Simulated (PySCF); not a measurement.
Someone meant to run CASSCF(2,4)/def2-SVP (PySCF) on CH₂F₂, triplet, at the geometry of the source list (a higher spin typed on purpose: for a closed-shell molecule this is an excited state).

PySCF was given this input:
```python
from pyscf import gto, scf, mcscf
import numpy

mol = gto.M(
    atom='''
F    -1.06190000   -0.75210000   -0.03080000
C    -0.00280000    0.07300000    0.00700000
F     1.11210000   -0.67040000   -0.10770000
H     0.01150000    0.58700000    0.97830000
H    -0.05900000    0.76250000   -0.84670000
''',
    basis='def2-svp',
    spin=2,
    verbose=3,
)

mf = scf.ROHF(mol)
mf.kernel()
mc = mcscf.CASSCF(mf, 4, 3)
mc.fix_spin_(ss=2.0)
mc.kernel()
occ = numpy.linalg.eigvalsh(mc.fcisolver.make_rdm1(mc.ci, mc.ncas, mc.nelecas))[::-1]
ss = mc.fcisolver.spin_square(mc.ci, mc.ncas, mc.nelecas)[0]
print('natural occupations', occ.round(4), ' <S^2>', round(ss, 4))
```

Output, abridged:

```
converged SCF energy = -237.303942077444
Traceback (most recent call last):
  File "input.py", line 21, in <module>
  File "site-packages/pyscf/mcscf/mc1step.py", line 870, in kernel
  File "site-packages/pyscf/mcscf/casci.py", line 875, in check_sanity
  File "site-packages/pyscf/mcscf/casci.py", line 825, in ncore
AssertionError
```

Task: Diagnose this run.

Result: The active electrons leave an odd number for the core. The run stops with an error: `AssertionError`. Mend: 2 active electrons.
```diff
 mf.kernel()
-mc = mcscf.CASSCF(mf, 4, 3)
+mc = mcscf.CASSCF(mf, 4, 2)
 mc.fix_spin_(ss=2.0)
```
The mended run converges to -237.30394 Eh.
